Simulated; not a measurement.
Computed with an electronic-structure code on PBE0-D4/def2-TZVP structures; ΔE is electronic, products minus reactants. CCSD(T)/CBS adds triple-zeta CCSD(T) − MP2 to the extrapolated MP2 energy (def2 sets, frozen cores). This one scheme is used for every species. Double bonds are as drawn, so ΔE can hold a change between cis and trans. DFT in def2-TZVPP. HSE06 is defined as in plane-wave codes. One conformer a species, not always the lowest.

Consider the substitution at a C–C bond: `C/N=C(\C)NC` + `BN` → `BNC` + `C/N=C/NC`.

| level | ΔE (kJ/mol) | difference from CCSD(T)/CBS |
| --- | --- | --- |
| PBE0-D4 | 39.4 | -2.0 |
| r2SCAN0-D4 | 42.4 | 1.0 |
| PBE | 33.0 | -8.4 |
| revPBE | 29.4 | -12.0 |
| r2SCAN | 40.0 | -1.4 |
| HSE06 | 35.9 | -5.5 |
| BHLYP | 34.0 | -7.4 |
| LC-ωPBE | 39.4 | -2.0 |
| RPA@PBE/def2-TZVPP | 36.1 | -5.3 |
| CCSD/def2-SVP | 31.3 | -10.1 |
| MP2/def2-TZVPP | 43.7 | 2.3 |
| CCSD(T)/def2-TZVPP | 39.9 | -1.5 |
| HF/def2-QZVPP | 31.3 | -10.1 |
| MP2/def2-QZVPP | 44.5 | 3.1 |
| MP2/CBS(def2) | 45.2 | 3.8 |
| CCSD/CBS(def2) | 40.3 | -1.1 |
| CCSD(T)/CBS | 41.4 | 0 |

Largest T1 diagnostic among the species: 0.012.

From PBE to PBE0 (25 % exact exchange), in def2-TZVPP and without D4, ΔE moves by +3.2 kJ/mol. The D4 term adds +5.5 kJ/mol with B3LYP and +3.2 kJ/mol with PBE0; it sums over pairs of atoms, weighted by their polarisabilities, and B3LYP, whose exchange is more repulsive, gets the larger term. Leaving LDA and LC-ωPBE aside and taking each functional with its dispersion term where it has one, the values, not all of them listed here, spread over 8.2 kJ/mol, from BLYP-D4 to B97M-V. LDA lies +7.5 kJ/mol from PBE without D4.

CCSD(T)/CBS has its own doubt, a few kJ/mol and more with outer-core shells, so smaller differences from it don't rank the levels.

B3LYP here is the variant with VWN-RPA as its local correlation; programs differ in this.

Wall times of runs on species here (6 to 16 atoms): BLYP-D4/def2-TZVPP single point (4 runs), 0.6 to 2.5 s each on 2 to 4 threads; r2SCAN0-D4/def2-TZVPP single point (4 runs), 1.1 to 4.1 s each on 2 to 4 threads; MP2/def2-QZVPP single point (3 runs), 4.6 to 20 s each on 4 threads; PBE0-D4/def2-TZVP vibrational analysis (4 runs), 9 s to 3.6 min each on 2 to 4 threads. They ran on various AMD EPYC, Arm Neoverse and Intel Xeon processors (where recorded). Some hosts were shared, so the times are rough. The program was a development build.
